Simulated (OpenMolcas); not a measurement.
# SiH3 (silyl radical): a chain of runs

We compute a single-point energy (UHF/STO-3G), then a single-point energy (CASSCF(3,3)/STO-3G), then a single-point energy (CASPT2(3,3)/STO-3G), then the energy (SC-NEVPT2(3,3)/STO-3G), then a single-point energy (MRCI(3,3)/STO-3G) of SiH3 (silyl radical). 

The results are computed with OpenMolcas 26.06.

4 further runs of the same task are left out: 3 that didn't finish, 1 set aside as unsound or not needed.

## 1. The structure to begin with

SiH3 has 4 atoms, charge 0, and is taken as a doublet. As SMILES, `[SiH3]`. The Si1–H2 distance was set to 2.897 Å, away from the relaxed value. At this shape a bond of the SMILES string is far longer than usual.

Bond lengths: Si1–H3 1.449 Å, Si1–H4 1.448 Å. Angles: H3–Si1–H4 115.3°.

## 2. A single-point energy at UHF/STO-3G (run 1)

The input, coord.xyz:

```xyz
4

Si    -0.173985    -0.699571    -1.335804
H      0.587110     0.661780     1.105640
H     -0.575505    -2.082261    -1.177324
H     -0.979255     0.078039    -2.254654
```

The input, step1.inp:

```
&GATEWAY
 BasLib=$CurrDir
 Coord=coord.xyz
 Basis=STO-3G
 Group=NoSym

&SEWARD

&SCF
 UHF
 Spin=2
 Scramble=0.25
 PrOrbitals=1 1
```

The basis set STO-3G is read from a file made from the Basis Set Exchange's data (not shown).

Started as:

```console
$ export MOLCAS_MEM=1860
$ pymolcas step1.inp > step1.log
```

The log of the run:

```text
--- Start Module: gateway ---
[...]
--- Stop Module: gateway /rc=_RC_ALL_IS_WELL_ ---
--- Start Module: seward ---
[...]
      Basis functions           12
--- Stop Module: seward /rc=_RC_ALL_IS_WELL_ ---
--- Start Module: scf ---
[...]
       Convergence after  18 Iterations
[...]
::    Total SCF energy                               -287.1119633846
[...]
      Total spin, S                                     0.8991679281
[...]
      Total electronic charge=   17.000000
      Total            charge=   -0.000000
[...]
      Dipole Moment (debye):
      Origin of the operator (angstrom)=   -0.1885   -0.6750   -1.2812
                   X=  7.0529E-01               Y=  3.1450E-01               Z=  3.6596E-01           Total=  8.5456E-01
      Quadrupole Moment (debye*angstrom):
[...]
--- Stop Module: scf /rc=_RC_ALL_IS_WELL_ ---
[...]
```

Wall time 1.8 s (1 thread of Arm Neoverse V1, shared host); peak memory 0.37 GiB.

## 3. A single-point energy at CASSCF(3,3)/STO-3G (run 2)

coord.xyz is that of step 2.

The input, step2.input:

```
&GATEWAY
BasLib = $CurrDir
Coord = coord.xyz
Basis = STO-3G
Group = NoSym
&SEWARD
&RASSCF
FileOrb = $CurrDir/step1.UnaOrb
Spin = 2
Nactel = 3 0 0
Inactive = 7
Ras2 = 3
OrbListing = Nothing
```

The basis set STO-3G is read from a file made from the Basis Set Exchange's data (not shown).

Started as:

```console
$ export MOLCAS_MEM=1860
$ pymolcas step2.input > step2.log
```

The log of the run:

```text
--- Start Module: gateway ---
[...]
--- Stop Module: gateway /rc=_RC_ALL_IS_WELL_ ---
--- Start Module: seward ---
[...]
      Basis functions           12
--- Stop Module: seward /rc=_RC_ALL_IS_WELL_ ---
--- Start Module: rasscf ---
[...]
      Number of active orbitals                  3
[...]
      Spin quantum number                      0.5
[...]
      Active orbitals                            3
[...]
      Number of CSFs                             8
[...]
      Number of root(s) required                 1
[...]
      Convergence after 10 iterations
[...]
      printout of CI-coefficients larger than  0.05 for root  1
      energy=    -287.124296
      conf/sym  111     Coeff  Weight
             2  u20   0.05888 0.00347
             3  20u  -0.87852 0.77179
             5  02u   0.17887 0.03199
             6  uud  -0.43314 0.18761
             8  0u2  -0.05829 0.00340
      Natural orbitals and occupation numbers for root  1
      sym 1:   1.737290   0.262815   0.999894
      ************************************************************************************************************************
      *                                                    Final results                                                     *
[...]
::    RASSCF root number  1 Total energy:   -287.12429597
[...]
      Total electronic charge=   17.000000
      Total            charge=   -0.000000
[...]
      Dipole Moment (debye):
      Origin of the operator (angstrom)=   -0.1885   -0.6750   -1.2812
                   X= -2.6623E-01               Y= -1.8746E-01               Z= -2.7645E-01           Total=  4.2713E-01
      Quadrupole Moment (debye*angstrom):
[...]
--- Stop Module: rasscf /rc=_RC_ALL_IS_WELL_ ---
[...]
```

Run time: 1.7 s. Hardware: 1 thread of Arm Neoverse V1, shared host; peak memory 0.37 GiB.

## 4. The energy at CASPT2(3,3)/STO-3G (run 3)

coord.xyz is that of step 3.

The input, step3.inp:

```
&GATEWAY
 BasLib
 $CurrDir
 Coord
 coord.xyz
 Basis
 STO-3G
 Group
 NoSym

&SEWARD

&RASSCF
 FileOrb
 $CurrDir/step2.RasOrb
 Spin
 2
 Nactel
 3 0 0
 Inactive
 7
 Ras2
 3
 OrbListing
 Nothing

&CASPT2
 Imaginary
 0.1
 Frozen
 5
```

The basis set STO-3G is read from a file made from the Basis Set Exchange's data (not shown).

Started as:

```console
$ export MOLCAS_MEM=1860
$ pymolcas step3.inp > step3.log
```

The log of the run:

```text
--- Start Module: gateway ---
[...]
--- Stop Module: gateway /rc=_RC_ALL_IS_WELL_ ---
[...]
      Basis functions           12
[...]
--- Start Module: rasscf ---
[...]
      Number of active orbitals                  3
[...]
      Spin quantum number                      0.5
[...]
      Active orbitals                            3
[...]
      Number of CSFs                             8
[...]
      Number of root(s) required                 1
[...]
      Convergence after  4 iterations
[...]
      printout of CI-coefficients larger than  0.05 for root  1
      energy=    -287.124296
      conf/sym  111     Coeff  Weight
             2  u20   0.05890 0.00347
             3  20u  -0.87850 0.77177
             5  02u   0.17887 0.03199
             6  uud  -0.43316 0.18763
             8  0u2  -0.05831 0.00340
      Natural orbitals and occupation numbers for root  1
      sym 1:   1.737263   0.262843   0.999894
      ************************************************************************************************************************
      *                                                    Final results                                                     *
[...]
::    RASSCF root number  1 Total energy:   -287.12429597
[...]
      Total electronic charge=   17.000000
      Total            charge=   -0.000000
[...]
      Dipole Moment (debye):
      Origin of the operator (angstrom)=   -0.1885   -0.6750   -1.2812
                   X= -2.6620E-01               Y= -1.8744E-01               Z= -2.7644E-01           Total=  4.2710E-01
      Quadrupole Moment (debye*angstrom):
[...]
--- Stop Module: rasscf /rc=_RC_ALL_IS_WELL_ ---
--- Start Module: caspt2 ---
[...]
      E2 (Variational):          -0.0251990096
      Total energy:            -287.1494949806
[...]
      Reference weight:           0.98694
[...]
::    CASPT2 Root  1     Total energy:   -287.14949498
[...]
```

It took 1.8 s on 1 thread of Arm Neoverse V1, shared host; peak memory 0.37 GiB.

## 5. The energy at SC-NEVPT2(3,3)/STO-3G (run 4)

coord.xyz is that of step 4.

The input, step4.inp:

```
* H3Si NEVPT2

&GATEWAY
  BasLib = $CurrDir
  Coord = coord.xyz
  Basis = STO-3G
  Group = NoSym

&SEWARD

&RASSCF
  FileOrb = $CurrDir/step2.RasOrb
  Spin = 2
  Nactel = 3 0 0
  Inactive = 7
  Ras2 = 3
  OrbListing = Nothing

&CASPT2
  SC-NEVPT2
  Frozen = 5
```

The basis set STO-3G is read from a file made from the Basis Set Exchange's data (not shown).

Started as:

```console
$ export MOLCAS_MEM=1860
$ pymolcas step4.inp > step4.log
```

The log of the run:

```text
--- Start Module: gateway ---
[...]
--- Stop Module: gateway /rc=_RC_ALL_IS_WELL_ ---
[...]
      Basis functions           12
[...]
--- Start Module: rasscf ---
[...]
      Number of active orbitals                  3
[...]
      Spin quantum number                      0.5
[...]
      Active orbitals                            3
[...]
      Number of CSFs                             8
[...]
      Number of root(s) required                 1
[...]
      Convergence after  4 iterations
[...]
      printout of CI-coefficients larger than  0.05 for root  1
      energy=    -287.124296
      conf/sym  111     Coeff  Weight
             2  u20   0.05890 0.00347
             3  20u  -0.87850 0.77177
             5  02u   0.17887 0.03199
             6  uud  -0.43316 0.18763
             8  0u2  -0.05831 0.00340
      Natural orbitals and occupation numbers for root  1
      sym 1:   1.737263   0.262843   0.999894
      ************************************************************************************************************************
      *                                                    Final results                                                     *
[...]
::    RASSCF root number  1 Total energy:   -287.12429597
[...]
      Total electronic charge=   17.000000
      Total            charge=   -0.000000
[...]
      Dipole Moment (debye):
      Origin of the operator (angstrom)=   -0.1885   -0.6750   -1.2812
                   X= -2.6620E-01               Y= -1.8744E-01               Z= -2.7644E-01           Total=  4.2710E-01
      Quadrupole Moment (debye*angstrom):
[...]
--- Start Module: caspt2 ---
[...]
      E2 (Variational):          -0.0243159296
[...]
      E2 (Variational):          -0.0243025334
      Total energy:            -287.1485985044
[...]
      Reference weight:           0.98768
[...]
::    SC-NEVPT2 Root  1     Total energy:   -287.14859850
[...]
```

Run time: 1.7 s. Hardware: 1 thread of Arm Neoverse V1, shared host; peak memory 0.37 GiB.

## 6. A single-point energy at MRCI(3,3)/STO-3G (run 5)

coord.xyz is that of step 5.

The input, step5.input:

```
* H3Si MRCI

&GATEWAY
 BasLib=$CurrDir
 Coord=coord.xyz
 Basis=STO-3G
 Group=NoSym

&SEWARD

&RASSCF
 FileOrb=$CurrDir/step2.RasOrb
 Spin=2
 Nactel=3 0 0
 Inactive=7
 Ras2=3
 OrbListing=Nothing

&MOTRA
 LumOrb
 Frozen=5

&GUGA
 Electrons=7
 Spin=2
 Inactive=2
 Active=3
 CIAll=1

&MRCI
 SDCI
```

The basis set STO-3G is read from a file made from the Basis Set Exchange's data (not shown).

Started as:

```console
$ export MOLCAS_MEM=1860
$ pymolcas step5.input > step5.log
```

The log of the run:

```text
--- Start Module: gateway ---
[...]
      Basis functions           12
[...]
      Number of active orbitals                  3
[...]
      Spin quantum number                      0.5
[...]
      Active orbitals                            3
[...]
      Number of CSFs                             8
[...]
      Number of root(s) required                 1
[...]
      Convergence after  4 iterations
[...]
      printout of CI-coefficients larger than  0.05 for root  1
      energy=    -287.124296
      conf/sym  111     Coeff  Weight
             2  u20   0.05890 0.00347
             3  20u  -0.87850 0.77177
             5  02u   0.17887 0.03199
             6  uud  -0.43316 0.18763
             8  0u2  -0.05831 0.00340
      Natural orbitals and occupation numbers for root  1
      sym 1:   1.737263   0.262843   0.999894
      ************************************************************************************************************************
      *                                                    Final results                                                     *
[...]
::    RASSCF root number  1 Total energy:   -287.12429597
[...]
      Dipole Moment (debye):
      Origin of the operator (angstrom)=   -0.1885   -0.6750   -1.2812
                   X= -2.6620E-01               Y= -1.8744E-01               Z= -2.7644E-01           Total=  4.2710E-01
      Quadrupole Moment (debye*angstrom):
[...]
       (But an ACPF correction will be computed)
       USE THE DEFAULT ACPF G-VALUE GFAC=  0.28571428571428570
[...]
                      CI ENERGY:  -287.16312716
[...]
                ACPF CORRECTION:    -0.00092979
[...]
      Total electronic charge=   17.000000
      Total            charge=   -0.000000
[...]
     ACPF CORRECTION:     -0.00092979
[...]
  CI State   1     Total energy:   -287.16312716     QDav:     -0.00131430     QACPF:     -0.00092979
[...]
```

Wall time 1.8 s (1 thread of Arm Neoverse V1, shared host); peak memory 0.37 GiB.

## 7. Summary of results

| quantity | value |
| --- | --- |
| run 1, UHF/STO-3G: total energy | -287.11196 Eh |
| run 1, UHF/STO-3G: dipole moment | 0.85 D |
| run 1, UHF/STO-3G: HOMO energy (highest over α and β) | -5.24 eV |
| run 1, UHF/STO-3G: LUMO energy (lowest over α and β) | 6.06 eV |
| run 1, UHF/STO-3G: ⟨S²⟩ | 1.708 |
| run 2, CASSCF(3,3)/STO-3G: total energy | -287.12430 Eh |
| run 2, CASSCF(3,3)/STO-3G: dipole moment (CASSCF density) | 0.43 D |
| run 3, CASPT2(3,3)/STO-3G: total energy | -287.14949 Eh |
| run 3, CASPT2(3,3)/STO-3G: dipole moment (CASSCF density) | 0.43 D |
| run 4, SC-NEVPT2(3,3)/STO-3G: total energy | -287.14860 Eh |
| run 4, SC-NEVPT2(3,3)/STO-3G: dipole moment (CASSCF density) | 0.43 D |
| run 5, MRCI(3,3)/STO-3G: total energy | -287.16313 Eh |
| run 5, MRCI(3,3)/STO-3G: dipole moment (CASSCF density) | 0.43 D |

What this shows: ⟨S²⟩ (run 1, UHF/STO-3G) is 1.71 where a pure doublet has 0.75: the reference is spin-contaminated. The run (run 1, UHF/STO-3G) may have ended on a state above the lowest. Mulliken charges (run 1, UHF/STO-3G) run from -0.16 on H3 to +0.32 on Si1. Mulliken charges (run 2, CASSCF(3,3)/STO-3G) run from -0.19 on H3 to +0.41 on Si1. Mulliken charges (run 3, CASPT2(3,3)/STO-3G) of the CASSCF density run from -0.19 on H3 to +0.41 on Si1. Mulliken charges (run 4, SC-NEVPT2(3,3)/STO-3G) of the CASSCF density run from -0.19 on H3 to +0.41 on Si1; they depend strongly on the basis.
